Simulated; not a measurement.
Solid ammonia was calculated with PBE (plane waves, PAW).

Run with plane-wave cutoff 520 eV, 8×8×8 k mesh, Fermi–Dirac smearing 0.01 eV, scalar-relativistic PAW data made under PBE.

Properties against volume:

Shape and atoms are relaxed at each volume.

```csv
V (Å³/atom),P (GPa),direct gap at Γ (eV)
8.514,0.29,4.314
8.691,0.15,4.282
8.869,0.02,4.251
9.046,-0.09,4.222
9.224,-0.18,4.197
```

A straight line through the gaps at Γ against ln V gives a volume deformation potential dE_g(Γ)/d ln V of -1.5 eV: the gap at Γ widens under compression.

Note: for a layered or molecular solid the relaxed cell lies over 5 % above the published volume, where the minimum can be shallow; the cell comes from a level without a dispersion term, which matters for the spacing of layers, chains or molecules; the bulk modulus comes from volumes at which shape and atoms were relaxed.
